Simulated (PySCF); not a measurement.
Method: core-valence-separated Tamm–Dancoff BHandHLYP/aug-pcX-1 (pcseg-1 on H) in PySCF, non-relativistic, gas phase, PBE0-D3(BJ)/def2-SVP geometry. The energies are unshifted.

Main lines of an unknown, eV (oscillator strength): C K: 284.3 (0.054), 284.4 (0.073), 286.1 (0.016), 286.4 (0.014), 286.6 (0.034); N K: 397.3 (0.062), 398.0 (0.065), 400.1 (0.042), 401.6 (0.023), 402.2 (0.009). Listed: the first five lines at most of each edge with a tenth or more of its strongest line's intensity; roots within 0.03 eV on the same or equivalent atoms are summed. Only the lowest roots were sought, and the top ones are left out.

Question: Which candidate gives them?
A. `Cc1cnn[nH]1`
B. `c1[nH]ncc1N`

Answer: A. 

- `Cc1cnn[nH]1`: C K: 284.3 (0.054), 284.4 (0.073), 286.1 (0.016), 286.4 (0.014), 286.6 (0.034); N K: 397.3 (0.062), 398.0 (0.065), 400.1 (0.042), 401.6 (0.023), 402.2 (0.009). First C line listed at 284.3 eV, hole on the substituted aromatic carbon (1s→π*); first N line listed at 397.3 eV, hole on the pyridine-type nitrogen.
- `Nc1cn[nH]c1`: C K: 284.1 (0.052), 284.4 (0.055), 285.0 (0.071), 286.2 (0.018), 286.3 (0.014); N K: 397.7 (0.060), 399.6 (0.010), 400.2 (0.041), 400.5 (0.034), 401.4 (0.020). First C line listed at 284.1 eV, hole on the aromatic CH next to a ring nitrogen (1s→π*); first N line listed at 397.7 eV, hole on the pyridine-type nitrogen.

One conformer each; other structures than these candidates weren't tested.

Time and hardware: of two timed runs behind this (inputs of 11 atoms), the shorter took 13 s of wall time and the longer 17 s, on one thread of Arm Neoverse V1 (where recorded). Some hosts were shared, so the times are rough.
